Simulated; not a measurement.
Input:

Input:
```yaml
crystal:
  periodic: [false, false, false]
  atoms:
    - {symbol: Be, position_ang: [-0.00000000, -0.00000000, -0.26442914]}
    - {symbol: H, position_ang: [0.00000000, 0.00000000, 1.05771656]}
basis:
  gaussian:
    orbitals: def2-SVP
hamiltonian:
  xc: {name: PBE0}
total_charge: 1
```

Task: Which total energy does the run end on?

Result: -14.89775 Eh (PBE0/def2-SVP). The basis has 14 functions.
